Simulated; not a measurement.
Input file for the program: R-BLYP/def2-TZVPPD on SiH4 (SMILES [SiH4]) with ghost functions. Files ending in .json are basis or fitting sets from the Basis Set Exchange.

Input:
```yaml
crystal:
  periodic: [false, false, false]
  atoms:
    - {symbol: Si, position_ang: [-0.00624670, 0.15045999, 0.19760348]}
    - {symbol: H, position_ang: [-0.82315555, 1.07555603, 1.01331539]}
    - {symbol: H, position_ang: [1.37651391, 0.65870729, 0.08434713]}
    - {symbol: H, position_ang: [-0.60913515, -0.00417720, -1.14389018]}
    - {symbol: H, position_ang: [0.01719270, -1.17477879, 0.86582093]}
basis:
  gaussian:
    orbitals: def2-TZVPPD.json
    ghost_atoms:
      - {symbol: O, position_ang: [-0.47734403, -1.23093424, 3.80155389]}
      - {symbol: Si, position_ang: [-0.02216876, 0.29556817, 4.23618521]}
      - {symbol: H, position_ang: [-0.61174100, -1.41165480, 2.86721779]}
      - {symbol: H, position_ang: [1.11411105, 0.77343335, 3.40748007]}
      - {symbol: H, position_ang: [0.38526541, 0.21481561, 5.65273703]}
      - {symbol: H, position_ang: [-1.13131998, 1.26938085, 4.08879099]}
hamiltonian:
  xc: {name: BLYP}
scf: {lower_state_search: off}
```

Problem. Give the final energy of this run.

Solution. -291.8751 hartree.

Problem. How many basis functions does it have, and what does it roughly cost on one machine?

Solution. 272 functions; about 7 core-seconds (a rough figure).
